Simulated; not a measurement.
Input:
A basis named .json is the Basis Set Exchange file of that set.

Input:
```yaml
crystal:
  periodic: [false, false, false]
  atoms:
    - {symbol: Si, position_ang: [0.01241810, 0.02066246, 1.21192572]}
    - {symbol: Si, position_ang: [-0.00991521, 0.04867099, -1.12060913]}
    - {symbol: H, position_ang: [-1.20864940, -0.56547163, 1.82210639]}
    - {symbol: H, position_ang: [1.21762135, -0.61946299, 1.79894031]}
    - {symbol: H, position_ang: [-0.03689409, -1.31618260, -1.70716646]}
    - {symbol: H, position_ang: [-1.21053620, 0.78404316, -1.58393597]}
    - {symbol: H, position_ang: [1.20341781, 0.74640588, -1.60837640]}
basis:
  gaussian:
    orbitals: def2-TZVPP
    fitting: {mean_field: def2-universal-jkfit, correlation: def2-TZVPP-RIFIT.json}
magnetization: {spin_polarized: true, initial_magnetization: 1}
correlation: {method: mp2, electrons: outside_noble_gas}
```

Question: Which total energy does the run end on?

Answer: -580.98733 Eh (RI-MP2/def2-TZVPP). The basis has 154 functions.

It need not be the lowest isomer of its formula.
